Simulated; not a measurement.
B2O3: from a trial structure to a relaxed crystal

All numbers below come from DFT PBE, scalar-relativistic, plane waves, PAW. Cutoff 420 eV, Γ-centred k mesh, Gaussian smearing, no spin polarisation in the final step.

The start puts B2O3 on the sites of a reported Th3Ga2 cell (P4/mbm, No. 127), with B in place of Ga, O in place of Th, at a guessed volume.

```
CELL_PARAMETERS angstrom
5.62058 0.00000 0.00000
0.00000 5.62058 0.00000
0.00000 0.00000 2.96766
ATOMIC_POSITIONS crystal
B 0.38270 0.88270 0.00000
B 0.11730 0.38270 0.00000
B 0.61730 0.11730 0.00000
B 0.88270 0.61730 0.00000
O 0.00000 0.00000 0.00000
O 0.50000 0.50000 0.00000
O 0.17680 0.67680 0.50000
O 0.32320 0.17680 0.50000
O 0.82320 0.32320 0.50000
O 0.67680 0.82320 0.50000
```

Cell and atoms relax at zero pressure; the relaxation can't lower the symmetry of the start. After a coarse first stage the cell is made exact in the group found at 0.06 Å.

Formation energies are uncorrected and refer to the elements' standard structures at the same level (O₂ as a molecule).

Q: Which crystal results?

A: It keeps P4/mbm (No. 127), but not the shape of the type it started on. Conventional cell: a = 5.557 Å, c = 2.570 Å. 

Space group P4/mbm (No. 127). a = 5.557 Å, b = 5.557 Å, c = 2.570 Å, α = 90.00°, β = 90.00°, γ = 90.00°
```
atom site symmetry x y z
   B    4g m.2m  0.2040  0.7040  0.0000
   O    2a     4/m..  0.0000  0.0000  0.0000
   O    4h m.2m  0.1518  0.6518  0.5000
```

Q: What are its volume, energy, density and gap?

A: The volume per atom is 7.94 Å³, the density is 2.91 g/cm³ and the energy over the elements is -0.94 eV/atom. The gap on the 8×8×14 mesh is 0 eV (a metal).

The final run used a 8×8×14 mesh on its 10-atom cell and 0.10 eV smearing. The k mesh leaves about 4 meV/atom of noise in metals. A structure relaxed within its symmetry needn't be a true minimum.

Time and hardware: 5 timed runs behind this (inputs of 2 to 12 atoms) took 0.82 s to 2.8 min of wall time each (median 39 s), on 1 to 8 threads (processor not recorded). For example: PBE single point, 4.1 s on one thread; PBE cell relaxation (2 runs), 86 s to 2.8 min each on one thread. Each time covers all that its run computed. The program was a development build.
